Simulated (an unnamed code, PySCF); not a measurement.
Molecule: C3H5, charge 0, multiplicity 2. SMILES: C=[C]C
Geometry: optimised at B3LYP-D3(BJ)/def2-TZVP (unnamed code).

Wanted: enthalpy of formation at 298 K, in kcal/mol. Set-up: LANL2DZ all-electron up to Ne; spin-orbit terms left out; non-relativistic; no dispersion term unless named; open shells spin-unrestricted. Ab initio and DFT rows: single points at B3LYP-D3(BJ) geometries (unnamed code), with unscaled harmonic terms from B3LYP/6-31G* at its own minima, enthalpies of formation by atomisation with measured atoms.

```json
[
 {"species": "C=[C]C", "coefficient": "+1", "E at B3LYP/LANL2DZ (unnamed code), Eh": "-117.21116", "E at M06-2X/def2-TZVPD (PySCF), Eh": "-117.20603", "H(298 K) - E, kcal/mol": "44.59"},
 {"species": "C atom", "coefficient": "-3", "E at B3LYP/LANL2DZ (unnamed code), Eh": "-37.85342", "E at M06-2X/def2-TZVPD (PySCF), Eh": "-37.84258", "H(298 K) - E, kcal/mol": "-"},
 {"species": "H atom", "coefficient": "-5", "E at B3LYP/LANL2DZ (unnamed code), Eh": "-0.49891", "E at M06-2X/def2-TZVPD (PySCF), Eh": "-0.49815", "H(298 K) - E, kcal/mol": "-"}
]
```

The atoms take no thermal term, since their enthalpies of formation at 0 K are used: the result is the sum of coefficient times E, plus the molecule's thermal term, plus number times (enthalpy of formation minus H(298) - H(0)) over the atoms. Measured values of the atoms (G2/97 table in ASE), kcal/mol:

```csv
atom,number,enthalpy of formation of the gas at 0 K,H(298) - H(0) of the element's standard state
C,3,169.98,0.25
H,5,51.63,1.01
```

 1 Eh = 627.5095 kcal/mol.

**Question.** Work the quantity out at each level.

**Answer.** 
- B3LYP/LANL2DZ: the sum of coefficient times E is -1.15635 Eh, or -725.62 kcal/mol; the thermal terms add 44.59; the atoms' measured terms add 762.29. Result: 81.3 kcal/mol.
- M06-2X/def2-TZVPD: the sum of coefficient times E is -1.18754 Eh, or -745.19 kcal/mol; the thermal terms add 44.59; the atoms' measured terms add 762.29. Result: 61.7 kcal/mol.
